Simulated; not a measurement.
## Other spins and charges of HBC, singlet at one geometry

Geometry (PBE0/def2-TZVP stationary point for this spin, not checked as a minimum):

```yaml
atoms:
  - { symbol: B, position_ang: [0.0000, 0.0000, 0.0957] }
  - { symbol: C, position_ang: [0.0000, 0.0000, -1.3685] }
  - { symbol: H, position_ang: [0.0000, 0.0000, 1.2728] }
```

Basis 6-31G. Only valence electrons are correlated (noble-gas cores frozen). Prefix R: restricted or restricted open-shell reference. Active spaces: valence = (8e, 9o) chosen from the atoms' valence shells.

Gaps are energies of the second state less the first, at fixed atoms, for a selection of the levels run; each method lands on the state that its own search finds for that charge and spin.

HF rows: RHF is the determinant under the cluster runs. Coupled cluster chose its determinant by a search with trial CCSD, here up to 0.42 eV above the lowest Hartree–Fock solution of its kind, and MP2 stands on that determinant too. The determinant of the HBC singlet fills πx and πy unequally, so it is a mixture of Σ and Δ, which weighs on every level built on one determinant.

Removing an electron, to the doublet: 9.494 eV at full CI (singlet A2, doublet ion B1, in C2v).

By full CI's occupations no single determinant describes the singlet well.

| level | gap (eV) | error (meV) |
| --- | --- | --- |
| RHF | 8.512 | -982 |
| RMP2 | 9.420 | -74 |
| CISD | 9.274 | -220 |
| RCCSD | 9.385 | -109 |
| RCCSD(T) | 9.431 | -63 |
| BCCD(T) | 9.432 | -62 |
| RCCSDT | 9.440 | -54 |
| CISDTQ | 9.455 | -39 |
| RCCSDT(Q) | 9.469 | -25 |
| RCCSDTQ* | 9.491 | -3 |
| CASSCF (valence space) | 9.151 | -343 |
| NEVPT2 (valence space) | 9.393 | -101 |
| MRCISD (valence space) | 9.481 | -13 |
| MRCISD+Q (valence space) | 9.493 | -1 |

An asterisk marks runs whose energy the program itself flagged as in doubt.

Triplet less singlet: -0.865 eV at full CI (singlet A2, triplet B1, in C2v).

Large singles or doubles amplitudes warn of static correlation in the HBC triplet.

By full CI's occupations no single determinant describes the singlet well.

| level | gap (eV) | error (meV) |
| --- | --- | --- |
| RMP2 | -1.033 | -168 |
| RCCSD | -0.918 | -53 |
| RCCSD(T) | -0.924 | -59 |
| BCCD(T) | -0.921 | -56 |
| RCCSDT | -0.911 | -46 |
| CISDTQ | -0.883 | -18 |
| RCCSDT(Q) | -0.889 | -24 |
| RCCSDTQ* | -0.867 | -2 |
| CASSCF (valence space) | -0.946 | -81 |
| NEVPT2 (valence space) | -0.876 | -11 |
| MRCISD (valence space) | -0.861 | 4 |
| MRCISD+Q (valence space) | -0.859 | 6 |

Full CI is exact within this basis and frozen core; it isn't the basis-set limit.

Run times: 109 timed runs behind this (inputs of 3 atoms) took 0.36 s to 4.4 min of wall time each (median 6 s), on one thread of Arm Neoverse N1. Among them: BCCD(T)/6-31G (5 runs), 0.57 to 1.6 s each; PBE0/6-31G (8 runs), 0.42 to 7 s each; CCSD(T)/6-31G (10 runs), 0.63 to 7.5 s each; PBE/6-31G (5 runs), 1.5 to 11 s each; CCSDT(Q)/6-31G (10 runs), 1.4 to 28 s each; CCSDTQ/6-31G (10 runs), 22 s to 4.4 min each. Launch command: `dft run in.yaml --threads 1 --pin off --events-out ev --progress --plain --max-ram 2393MiB`. The times give a sense of scale, and aren't a controlled comparison. The hosts were shared, so the times are rough. The program was a development build.
